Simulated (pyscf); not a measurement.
# Four-centre exchange: H₂Al–NH–SiH₃ + H₂O → H₂N–SiH₃ + HO–AlH₂

Gas phase, singlet surface, charge 0. Bonds broken: N2–Al3, O10–H11. Bonds formed: N2–H11, Al3–O10. Optimised with ωB97X-D3(BJ)/def2-SVP in PySCF.

Transition state (Å):

```xyz
12

Si    -2.1336     1.3071    -0.1504
N     -0.5385     0.9406     0.4916
Al     0.4637    -0.6146    -0.1093
H     -2.9299     0.0491    -0.0865
H     -2.8024     2.3570     0.6743
H     -2.0865     1.7854    -1.5632
H      0.0218     1.7714     0.6892
H     -0.3985    -1.5138    -1.0998
H      2.0137    -0.3372    -0.2891
O      0.0329    -1.0324     1.7042
H     -0.4729     0.0060     1.5033
H     -0.5510    -1.7486     1.9795
```

One imaginary mode, 1090i cm⁻¹; descent along it reached the two sides named, in the forms told below.

```tsv
bond	change	reactant side (Å)	saddle	product side
N2–Al3	breaks	1.844	1.945	2.044
O10–H11	breaks	0.978	1.172	2.360
N2–H11	forms	2.264	1.379	1.026
Al3–O10	forms	2.033	1.910	1.749
```

Electronic energies relative to the separated reactants (eV):

```csv
level,barrier,reaction energy,reverse barrier
ωB97X-D3(BJ)/def2-TZVP,-0.65,-0.30,-0.34
PBE/def2-TZVP,-0.68,-0.37,-0.31
r²SCAN/def2-TZVP,-0.74,-0.38,-0.36
B3LYP-D3(BJ)/def2-TZVP,-0.61,-0.37,-0.23
PBE0-D3(BJ)/def2-TZVP,-0.70,-0.33,-0.37
M06-2X/def2-TZVP,-0.67,-0.35,-0.32
ωB97M-D3(BJ)/def2-TZVP,-0.60,-0.37,-0.22
HF/def2-TZVP,-0.07,-0.44,0.37
```

With ωB97M-D3(BJ)/def2-TZVP energies and thermal terms (ideal gas, 1 atm, RRHO with modes under 100 cm⁻¹ raised to 100, one conformer, R ln 2 for chiral ones without a mode under 150 cm⁻¹), in eV:

```tsv
T (K)	ΔH‡	ΔG‡	ΔH	ΔG
298	-0.64	-0.14	-0.38	-0.43
600	-0.64	0.36	-0.38	-0.47
900	-0.62	0.86	-0.38	-0.51
1200	-0.58	1.34	-0.38	-0.56
```

On the reactant side the descent ends in an adduct with a Al–O contact, 0.89 eV under the separated species and 0.24 eV under the saddle at ωB97X-D3(BJ)/def2-TZVP. On the product side the descent ends in an adduct with a Al–N contact, 1.22 eV under the separated species and 0.88 eV under the saddle at ωB97X-D3(BJ)/def2-TZVP. At ωB97X-D3(BJ)/def2-TZVP, PBE, r²SCAN, B3LYP-D3(BJ), PBE0-D3(BJ), M06-2X, ωB97M-D3(BJ)/def2-TZVP, HF the saddle lies under the separated reactants, which points to a path from their complex (located at ωB97X-D3(BJ) alone). At ωB97X-D3(BJ)/def2-TZVP, PBE, r²SCAN, B3LYP-D3(BJ), PBE0-D3(BJ), M06-2X, ωB97M-D3(BJ) the saddle lies under the separated products, which points to a path from their complex (located at ωB97X-D3(BJ) alone). What is counted as formed (Al–O) is already present as a longer contact in the reactant adduct; forming that adduct is a step of its own. What is counted as broken (Al–N) persists as a longer contact in the product adduct; parting that adduct is a step of its own. One saddle was located; it need not be the lowest between these sides.
